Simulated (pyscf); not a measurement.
## Routes from H₃C–CH₂–Cl (SMILES CCCl) + H• (SMILES [H])

Candidate steps break at most two bonds and form at most two. Each was searched with GFN2-xTB (tblite) first. PySCF, gas phase, ωB97X-D3(BJ)/def2-SVP geometries. Correlated levels are frozen-core, on RHF or UHF. ΔMP2 is the change of the MP2 total energy from the triple- to the quadruple-zeta basis. Energies: CCSD(T)/def2-TZVPP + ΔMP2(QZVPP), kcal/mol, from the separated reactants, doublet surface; ΔG‡ with ideal gas, 1 atm, RRHO with modes under 100 cm⁻¹ raised to 100, one conformer, R ln 2 for chiral ones without a mode under 150 cm⁻¹.

| products | type | ΔE‡ | ΔE | ΔG‡ 298 K | ΔG‡ 900 K | ν‡ (cm⁻¹) |
|---|---|---|---|---|---|---|
| •H₂C–CH₃ + HCl | atom transfer | 9.7 | -19.1 | 15.1 | 27.8 | 1140i |
| H₃C–CH₃ + Cl• | substitution at C | 21.4 | -21.4 | 28.2 | 42.6 | 1430i |
| CH₄ + •H₂C–Cl | substitution at C | 35.7 | -16.6 | 42.2 | 56.6 | 1569i |

Candidates for which no direct saddle was found, with how the search ended (this doesn't prove that none exists):
- H₃C–CH•–Cl + H₂: saddle search did not converge

Plain bond fissions and candidates not yet searched are not listed, and one of them may be faster. Each barrier is that of the saddle found; lower ones may exist. The CCSD(T) − MP2 part came from the unnamed code, without density fitting, on the same reference. Left out: orbital degeneracy and the spin-orbit lowering of Cl.
